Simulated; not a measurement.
## Which is lower?

Two relaxed structures of C2H4OS, singlet (PBE0-D4/def2-TZVP; forces vanish, vibrations not checked).

A:

```xyz
8
angstrom
S -1.6392 0.6607 -0.0960
C -0.0645 0.4738 -0.5441
C 0.5739 -0.7611 -0.0605
O 1.9152 -0.8745 -0.4695
H -1.8957 1.8486 -0.6869
H 2.0968 -0.0830 -0.9879
H 0.5280 -0.8002 1.0405
H 0.0119 -1.6393 -0.4196
```

B:

```tsv
atom	x (Å)	y (Å)	z (Å)
S1	-1.7107	0.7463	-0.3124
C2	-0.1740	0.7233	0.6470
C3	0.6859	-0.3969	0.1392
O4	1.7392	-0.2308	-0.4101
H5	-1.1365	1.0227	-1.4948
H6	0.3516	1.6758	0.5959
H7	0.2515	-1.4097	0.2699
H8	-0.4850	0.5245	1.6760
```

Basis: def2-TZVPP; cores frozen in the correlated methods. B3LYP uses VWN-RPA correlation.

Question: Which structure is lower at CCSD(T), and by how much? (Judge from chemistry; the value comes from the calculation.)

Answer: Computed: B, by 2.487 eV (electronic energy, against the other). By their contacts, A is C₂H₄OS ([OH][CH2][C][SH]) and B is C₂H₄OS (O=CCS).

All methods give the same order:

```csv
method,E(B) − E(A) (eV)
PBE-D4,-2.412
r2SCAN-D4,-2.427
PBE0-D4,-2.445
B3LYP-D4,-2.445
wB97M-V,-2.402
HF,-2.443
MP2,-2.654
CCSD,-2.492
CCSD(T),-2.487
```

T1 diagnostic: at most 0.019. The restricted Hartree–Fock reference is unstable towards an unrestricted one at one or more of these structures.

Labels in which every atom is bracketed show which atoms are joined, not bond orders.

For scale, one of the runs: CCSD(T)/def2-TZVPP, 191 basis functions, launched by `dft run in.yaml --threads 2 --pin off --events-out ev --progress --plain --max-ram 4352MiB`. Hardware: 2 CPU threads of an Arm Neoverse V1, shared host. Wall time 76 s; peak host memory 2.1 GiB.
